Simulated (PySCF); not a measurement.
Gas-phase reaction: 4 (CH3)3SiF = vinylsilane + 2 SiH2F + (CH3)2SiF2 + 2 C4H10 (n-butane)

Method: PySCF energies plus ideal-gas RRHO corrections (1 bar). S°(298 K) at PBE0/def2-TZVP differs from the NASA 1993 table for C4H10 (n-butane) (-9 J/mol/K); whether the harmonic model or the table's entry is off was not settled. † marks an energy on the PBE0/def2-TZVP geometry and frequencies; other levels use their own. MP2 and CCSD(T) freeze the core. Open shells (unrestricted): SiH2F (multiplicity 2); the rest are closed-shell singlets. SiH2F: computed as isolated molecules; such fragments, hydroxides, amides, oligomers or adducts are transient or little studied in the gas. MP2 isn't extrapolated to the basis-set limit; its ΔH°(298 K) is 749.8 kJ in def2-SVP and 832.6 kJ in def2-TZVPP. CCSD(T) isn't extrapolated to the basis-set limit. The harmonic model lacks anharmonicity and excited electronic states, which grow with temperature; levels with a mode under 35 cm⁻¹ are left out. Internal rotation in (CH3)3SiF, vinylsilane, (CH3)2SiF2, C4H10 (n-butane) is treated as a harmonic vibration of one conformer, which makes the entropy rough.

```
level               ΔE electronic, kJ  ΔH°(298 K), kJ  ΔS°(298 K), J/K  ΔG°(2500 K), kJ
------------------  -----------------  --------------  ---------------  ---------------
CCSD(T)/def2-SVP†                 736             712              314               65
HF/def2-TZVP†                     684             660              314               13
MP2/def2-SVP†                     774             750              314              103
PBE/def2-TZVP†                    806             782              314              135
PBE0/def2-TZVP                    827             803              314              156
r2SCAN/def2-TZVP†                 847             823              314              176
ωB97M-V/def2-TZVP†                873             849              314              202
```
ΔH° is lowest at HF/def2-TZVP† and highest at ωB97M-V/def2-TZVP†. No reference value is set beside these.
